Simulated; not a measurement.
Volume per atom of hexagonal-diamond Si (model structure) at several levels of theory

No measured value is used here.

```
level (code)           value (Å³/atom)
---------------------  ---------------
LDA                (withheld)
PBE                (withheld)
PBEsol                  20.03
PBE-D3(BJ)              19.89
PBE-D4                  19.88
rVV10              (withheld)
r²SCAN                  20.16
r²SCAN-D4               19.99
r²SCAN+rVV10            20.07
HSE06                   20.12
```

### Question
What belongs in the gaps?

### Answer

- LDA, value (Å³/atom): 19.68
- PBE, value (Å³/atom): 20.44
- rVV10, value (Å³/atom): 20.62

K meshes differ between the levels. The program's density-functional and Hartree–Fock values are scalar-relativistic unless marked +SOC, with PAW data made under PBE.

A model structure was made by putting elements into a prototype or built by hand; it is no filed structure, need not be a known phase, and can be a saddle point held by its symmetry.
